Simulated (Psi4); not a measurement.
# U-wB97X-D/6-31G(d) (spherical functions, sweep point 7) run of C3H5 (SMILES C=[C]C)

Aim: the vertical ionisation energy of C3H5 at U-wB97X-D/6-31G* (spherical functions, sweep point 7), from 2 runs. Input form: a Python script.

The results are computed with Psi4 1.11.

4 further runs of the same task are left out: 4 set aside as unsound or not needed.

**1. The structure to begin with**

The species is C3H5 (8 atoms), meant as a doublet with charge 0. SMILES: `C=[C]C`. Geometry: relaxed at PBE0-D4/def2-TZVP.

Bond lengths: C1–C2 1.305 Å, C2–C3 1.459 Å, C1–H4 1.086 Å, C1–H5 1.094 Å, C3–H6 1.100 Å, C3–H7 1.093 Å, C3–H8 1.094 Å. Angles: C1–C2–C3 140.5°, C2–C1–H4 122.4°, C2–C1–H5 121.3°, C2–C3–H6 111.0°, C2–C3–H7 111.2°, C2–C3–H8 111.2°, H4–C1–H5 116.4°, H6–C3–H7 108.0°, H6–C3–H8 107.9°, H7–C3–H8 107.4°.

**2. The energy at U-wB97X-D/6-31G(d) (spherical functions, sweep point 7)**

Input file calc.py:

```python
import psi4

psi4.set_memory(1600000000)
psi4.set_num_threads(1)
psi4.set_output_file('psi4.out', False)

mol = psi4.geometry("""
0 2
C     -0.944900     0.679700    -0.871400
C     -0.231700    -0.311600    -0.412400
C      0.746600    -0.607400     0.629200
H     -1.620800     0.568300    -1.714200
H     -0.890800     1.674900    -0.420600
H      0.963600     0.287000     1.231000
H      1.687700    -0.960800     0.199000
H      0.382300    -1.387300     1.303800
units angstrom
symmetry c1
""")

psi4.set_options({
    'reference': 'uks',
    'puream': True,
    'scf_type': 'pk',
    'dft_radial_points': 150,
    'dft_spherical_points': 974,
    'maxiter': 150,
})

energy_value, wavefunction = psi4.energy('wb97x-d/6-31G*', return_wfn=True)
print('E =', round(energy_value, 9))
```

Launch:

```console
$ python calc.py
```

psi4.out:

```text
[...]
  Running in c1 symmetry.
[...]
  Nuclear repulsion =   64.073257866868332
[...]
  Multiplicity = 2
[...]
  Nalpha       = 12
  Nbeta        = 11
[...]
    Number of basis functions: 52
[...]
   @UKS iter   1:  -117.05289923453689   -6.11724e-01   8.88647e-03 DIIS/ADIIS
[...]
   @UKS iter  10:  -117.18012096608787   -1.59215e-07   8.13021e-07 DIIS
[...]
   @S^2 Observed:                7.630508771E-01
[...]
    Orbital Energies [Eh]
    ---------------------
    Alpha Occupied:
       1A    -10.308927     2A    -10.297369     3A    -10.278684
       4A     -0.889105     5A     -0.795919     6A     -0.617500
       7A     -0.538817     8A     -0.516178     9A     -0.510737
      10A     -0.474668    11A     -0.337691    12A     -0.286484
    Alpha Virtual:
      13A      0.107699    14A      0.198196    15A      0.235772
      16A      0.246684    17A      0.260017    18A      0.266873
      19A      0.345135    20A      0.458647    21A      0.564467
      22A      0.619508    23A      0.635216    24A      0.675743
      25A      0.720429    26A      0.767612    27A      0.776877
[...]
  @UKS Final Energy:  -117.18012096608787
   => Energetics <=
    Nuclear Repulsion Energy =             64.0732578668683317
    One-Electron Energy =                -282.8940104154945629
    Two-Electron Energy =                 113.9277152402595021
    DFT Exchange-Correlation Energy =     -12.2855684354338042
    Empirical Dispersion Energy =          -0.0015152222873486
    VV10 Nonlocal Energy =                  0.0000000000000000
    Total Energy =                       -117.1801209660878698
[...]
 Multipole Moments:
 ------------------------------------------------------------------------------------
     Multipole            Electronic (a.u.)      Nuclear  (a.u.)        Total (a.u.)
 ------------------------------------------------------------------------------------
 L = 1.  Multiply by 2.5417464519 to convert [e a0] to [Debye]
 Dipole X            :         -0.8128914            1.0186289            0.2057375
 Dipole Y            :         -0.4181794            0.4777359            0.0595564
 Dipole Z            :         -1.1234282            1.3897870            0.2663588
 Magnitude           :                                                    0.3417921
[...]
```

On the terminal:

```text
E = -117.180120966
```

Run time: 24 s. Hardware: 1 thread of Intel Xeon 6975P-C (Granite Rapids), shared host; peak memory 1.1 GiB.

**3. The singlet cation, same level**

Input file run.py:

```python
import psi4

psi4.set_memory(1600000000)
psi4.set_num_threads(1)
psi4.core.set_output_file('run.log', False)

geom = psi4.geometry("""
1 1
C     -0.944900     0.679700    -0.871400
C     -0.231700    -0.311600    -0.412400
C      0.746600    -0.607400     0.629200
H     -1.620800     0.568300    -1.714200
H     -0.890800     1.674900    -0.420600
H      0.963600     0.287000     1.231000
H      1.687700    -0.960800     0.199000
H      0.382300    -1.387300     1.303800
symmetry c1
""")

options = {'basis': '6-31G*', 'puream': True, 'scf_type': 'pk', 'dft_radial_points': 150, 'dft_spherical_points': 974}
psi4.set_options(options)

E = psi4.energy("wb97x-d")
print(f'total energy {E:.8f} hartree = {E * 27.211386:.5f} eV')
```

Launch:

```console
$ python run.py
```

run.log:

```text
[...]
  Running in c1 symmetry.
[...]
  Nuclear repulsion =   64.073257866868332
[...]
  Multiplicity = 1
[...]
  Nalpha       = 11
  Nbeta        = 11
[...]
    Number of basis functions: 52
[...]
   @RKS iter   1:  -116.78154500248907   -3.40370e-01   7.79784e-03 ADIIS/DIIS
[...]
   @RKS iter   9:  -116.86964477617968   -1.67712e-08   3.59861e-07 DIIS
[...]
    Orbital Energies [Eh]
    ---------------------
    Doubly Occupied:
       1A    -10.676360     2A    -10.572633     3A    -10.550873
       4A     -1.174364     5A     -1.068926     6A     -0.880888
       7A     -0.801887     8A     -0.789587     9A     -0.756095
      10A     -0.728377    11A     -0.618709
[...]
  @RKS Final Energy:  -116.86964477617968
   => Energetics <=
    Nuclear Repulsion Energy =             64.0732578668683317
    One-Electron Energy =                -276.4635062123469993
    Two-Electron Energy =                 107.5996652433818497
    DFT Exchange-Correlation Energy =     -12.0775464517955218
    Empirical Dispersion Energy =          -0.0015152222873486
    VV10 Nonlocal Energy =                  0.0000000000000000
    Total Energy =                       -116.8696447761796833
[...]
 Multipole Moments:
 ------------------------------------------------------------------------------------
     Multipole            Electronic (a.u.)      Nuclear  (a.u.)        Total (a.u.)
 ------------------------------------------------------------------------------------
 L = 1.  Multiply by 2.5417464519 to convert [e a0] to [Debye]
 Dipole X            :         -1.0858315            1.0186289           -0.0672026
 Dipole Y            :         -0.2719257            0.4777359            0.2058101
 Dipole Z            :         -1.3898172            1.3897870           -0.0000302
 Magnitude           :                                                    0.2165040
[...]
```

On the terminal:

```text
total energy -116.86964478 hartree = -3180.18502 eV
```

Run time: 17 s. Hardware: 1 thread of Intel Xeon 6975P-C (Granite Rapids), shared host; peak memory 1.1 GiB.

**4. Outcome**

Level: U-wB97X-D/6-31G* (spherical functions, sweep point 7).

| quantity | value |
| --- | --- |
| doublet C3H5: total energy | -117.18012 Eh |
| doublet C3H5: dipole moment | 0.87 D |
| doublet C3H5: HOMO energy (highest over α and β) | -7.80 eV |
| doublet C3H5: LUMO energy (lowest over α and β) | 0.69 eV |
| doublet C3H5: dispersion energy | -3.98 kJ/mol |
| doublet C3H5: ⟨S²⟩ | 0.763 |
| singlet cation: total energy | -116.86964 Eh |
| singlet cation: HOMO energy | -16.84 eV |
| singlet cation: LUMO energy | -8.87 eV |
| singlet cation: HOMO–LUMO gap | 7.96 eV |
| singlet cation: dispersion energy | -3.98 kJ/mol |
| vertical ionisation energy (to the singlet cation) | 8.448 eV |

What this shows: Removing an electron at fixed nuclei costs 8.45 eV (195 kcal/mol). Only the singlet of the ionised species was computed; a triplet could lie lower.
